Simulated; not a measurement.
Geometry (Å), basis aug-cc-pVDZ:
```xyz
6

C     -0.00606    -0.08533    -1.27780
C     -0.01197     0.00039    -0.00961
H      0.06598     0.81577    -1.88655
H     -0.09650    -1.05817    -1.76064
O      0.10755     0.07164     1.20503
H     -0.72174     0.17891     1.73145
```

Output of a run of the program:

```
Functional definition: HF
integrals: 0.12 GiB planned
948 factors; integrals over basis functions are off by at most 6.9e-4 eV
mean field: 0.21 GiB planned
mean field evaluation 1: about -4132.7026 eV, gradient 4.2e1 eV
mean field evaluation 2: about -4132.7038 eV, gradient 4.2e1 eV
mean field evaluation 4: about -4136.3679 eV, gradient 4.3e0 eV
mean field evaluation 8: about -4136.4578 eV, gradient 1.8e-1 eV
mean field evaluation 16: about -4136.4358 eV, gradient 1.5e0 eV
mean field -4136.45801597 eV, -152.0120282951 hartree, gradient 1.9e-6 eV, S^2 0.000000; 0 other end points of the search recorded, 0 dependent functions left out
3 core orbitals not correlated
reference -4136.45801597 eV, -152.0120282951 hartree; 8, 8 occupied and 85, 85 virtual orbitals, 948 factors
densities: 0.52 GiB planned
second order -11.92455241 eV of doubles, -0.00000000 eV of singles
coupled cluster: 0.36 GiB planned
cycle   1  -12.14767265 eV  change   -2.2e-1 eV  update   9.5e-2
cycle   2  -12.49869098 eV  change   -3.5e-1 eV  update   3.1e-2
cycle   3  -12.61013907 eV  change   -1.1e-1 eV  update   1.8e-2
cycle   4  -12.60531196 eV  change    4.8e-3 eV  update   4.6e-3
cycle   5  -12.60278608 eV  change    2.5e-3 eV  update   1.6e-3
cycle   6  -12.60303975 eV  change   -2.5e-4 eV  update   4.8e-4
cycle   7  -12.60277164 eV  change    2.7e-4 eV  update   1.4e-4
cycle   8  -12.60272825 eV  change    4.3e-5 eV  update   3.9e-5
cycle   9  -12.60273731 eV  change   -9.1e-6 eV  update   1.1e-5
cycle  10  -12.60273322 eV  change    4.1e-6 eV  update   3.3e-6
perturbative correction -0.47453157 eV, -0.0174387137 hartree
the calculation of the forces begins
Total energy: -4149.53528077 eV, -152.4926089121 hartree
Atom 0 at    -0.006062    -0.085328    -1.277800 Å, force     0.025860    -0.135295    -1.980282 eV/Å
Atom 1 at    -0.011968     0.000392    -0.009613 Å, force    -0.274675     0.087080     0.941598 eV/Å
Atom 2 at     0.065981     0.815769    -1.886550 Å, force     0.026165     0.336436    -0.183596 eV/Å
Atom 3 at    -0.096496    -1.058174    -1.760642 Å, force    -0.033984    -0.357298    -0.136985 eV/Å
Atom 4 at     0.107555     0.071639     1.205028 Å, force     0.349063     0.068567     1.470966 eV/Å
Atom 5 at    -0.721740     0.178911     1.731446 Å, force    -0.092429     0.000509    -0.111701 eV/Å
Dipole moment:    -0.329734     0.028629     0.000588 e Å
```

**Question.** Write an input that produces this run.

**Answer.** One answer among several that fit: 
Input:
```yaml
crystal:
  periodic: [false, false, false]
  atoms:
    - {symbol: C, position_ang: [-0.00606224, -0.08532816, -1.27779952]}
    - {symbol: C, position_ang: [-0.01196846, 0.00039183, -0.00961282]}
    - {symbol: H, position_ang: [0.06598111, 0.81576917, -1.88655018]}
    - {symbol: H, position_ang: [-0.09649583, -1.05817381, -1.76064226]}
    - {symbol: O, position_ang: [0.10755480, 0.07163896, 1.20502751]}
    - {symbol: H, position_ang: [-0.72173954, 0.17891092, 1.73144643]}
basis:
  gaussian:
    orbitals: aug-cc-pVDZ
total_charge: 1
magnetization: {spin_polarized: false}
correlation: {method: ccsd_t, electrons: outside_noble_gas}
output: {forces: true}
```
